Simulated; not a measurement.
Results of r²SCAN0 (PAW) for antifluorite Na2Se.

Settings: plane-wave cutoff 520 eV, 6×6×6 k mesh, Fermi–Dirac smearing 0.01 eV, scalar-relativistic PAW data made under PBE.

Cell (measured lattice):

```xyz
3
Lattice="0.0000 3.4116 3.4116 3.4116 0.0000 3.4116 3.4116 3.4116 0.0000" Properties=species:S:1:pos:R:3 pbc="T T T"
Na     1.7058     1.7058     1.7058
Na     5.1174     5.1174     5.1174
Se     0.0000     0.0000     0.0000
```

Question: What does this level give for the band gap?

Answer: 
- band gap = 3.91 eV (on the SCF k mesh) (direct)

Note: cell and atoms aren't relaxed at this level (pressure -0.7 GPa).

Spin–orbit coupling is not included.

Static lattice: no zero-point or thermal effects.

The result took very roughly 2.9 core-minutes.

The program is a quantum-chemistry and plane-wave code.
